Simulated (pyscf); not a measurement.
H₂N–GaH₂ + H₂ → NH₃ + GaH₃, a four-centre exchange (singlet surface; Ga–N, H–H broken, H–N, Ga–H formed). Optimised with ωB97X-D3(BJ)/def2-SVP in PySCF. Energies in kcal/mol from the separated reactants.

Small-basis levels: PySCF, no dispersion term, spherical d functions. AM1 to PM7: differences of heats of formation from MOPAC, which are fitted to 298 K values and so differ in kind from electronic energies by zero-point and thermal terms. 

```json
[
 {"level": "HF/3-21G", "barrier": "35.1", "reaction energy": "+27.0"},
 {"level": "MP2/6-31G*+LANL2DZ", "barrier": "34.4", "reaction energy": "+17.3"},
 {"level": "SVWN5/6-31G*+LANL2DZ", "barrier": "13.2", "reaction energy": "+15.1"},
 {"level": "BP86/6-31G*+LANL2DZ", "barrier": "23.3", "reaction energy": "+14.4"},
 {"level": "B3LYP/3-21G", "barrier": "27.2", "reaction energy": "+36.0"},
 {"level": "PBE/def2-SVP", "barrier": "16.2", "reaction energy": "+10.5"},
 {"level": "PM3", "barrier": "34.6", "reaction energy": "+33.5"},
 {"level": "PM6", "barrier": "48.5", "reaction energy": "+25.6"},
 {"level": "PM7", "barrier": "[?]", "reaction energy": "+37.2"},
 {"level": "ωB97M-D3(BJ)/def2-TZVP", "barrier": "[?]", "reaction energy": "+7.5"}
]
```

Task: Some entries are withheld; supply them.

Result: 
- PM7, barrier: 52.9
- ωB97M-D3(BJ)/def2-TZVP, barrier: 23.1

Against the last row the barrier runs from -9.9 (SVWN5/6-31G*+LANL2DZ) to +29.9 kcal/mol (PM7). At SVWN5/6-31G*+LANL2DZ, B3LYP/3-21G this geometry lies under one side, so the entry may be no barrier of that level: it is a single point on another level's saddle. ωB97M-D3(BJ)/def2-TZVP has limits of its own. On the product side the descent ends in an adduct with a Ga–N contact, 24.9 kcal/mol under the separated species and 38.7 kcal/mol under the saddle at ωB97X-D3(BJ)/def2-TZVP. What is counted as broken (Ga–N) persists as a longer contact in the product adduct; parting that adduct is a step of its own. At the saddle there is also a short Ga–H contact that neither side keeps. One saddle was located; it need not be the lowest between these sides. In the def2 sets elements up to Kr have no core potential.
